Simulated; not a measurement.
**A basis-limit estimate, worked out**

An elementary step of C2H2ClF3, closed shell (C₂H₂ClF₃ (FC(F)C(F)Cl) → C₂HClF₂ (FC(F)=CCl) + HF; F–C, C–H broken or loosened, F–H formed or tightened). “Start” and “end” are the PBE0-D4/def2-TZVP structures reached by relaxing down either side of its saddle point, with the molecules still in contact.

Computed with an electronic-structure code (basis: def2-TZVPP and def2-QZVPP); correlated methods freeze the cores.

Energies in eV:

| quantity | end | start |
| --- | --- | --- |
| Hartree–Fock, triple zeta (X = 3) | -22717.32919 | -22718.32360 |
| Hartree–Fock, quadruple zeta (X = 4) | -22718.12594 | -22719.10912 |
| MP2 correlation, X = 3 | -34.47803 | -34.23562 |
| MP2 correlation, X = 4 | -37.58581 | -37.34611 |
| CCSD(T) correlation, X = 3 | -36.41771 | -36.22274 |

Question: Work out the step energy at the basis limit: extrapolate Hartree–Fock as E(X) = E∞ + A exp(−7.88 √X) and the MP2 correlation as E(X) = E∞ + B X^−2.97 (the exponents that Neese and Valeev fitted for def2-TZVPP and QZVPP), then add CCSD(T) − MP2 in triple zeta.

Answer: Each step is linear, so take the differences first (end − start): Hartree–Fock 0.99441 (X = 3) and 0.98318 (X = 4); MP2 correlation -0.24241 and -0.23970; CCSD(T) correlation -0.19497.
Two points give E∞ = E(4) + w [E(4) − E(3)], with w = 1/(exp(7.88 (2 − √3)) − 1) = 0.1377 for Hartree–Fock and w = 1/((4/3)^2.97 − 1) = 0.7407 for the correlation.
Hartree–Fock: 0.98318 + 0.1377 × (-0.01123) = 0.9816 eV.
MP2 correlation: -0.23970 + 0.7407 × 0.00271 = -0.2377 eV.
CCSD(T) − MP2: -0.19497 − (-0.24241) = 0.0474 eV.
Sum: 0.9816 + (-0.2377) + 0.0474 = 0.7913 eV, or 18.25 kcal/mol. Plain CCSD(T) in triple zeta gives 0.7994 eV, so the larger basis shifts the result by -0.0081 eV.

The T1 diagnostic stays at or below 0.021.

For scale, one of the runs: CCSD(T)/def2-TZVPP, 225 basis functions (an equivalent command: `dft run in.yaml --threads 4`). The run took 2.8 min on 4 CPU threads (shared host), with 4.1 GiB of host memory at its peak.
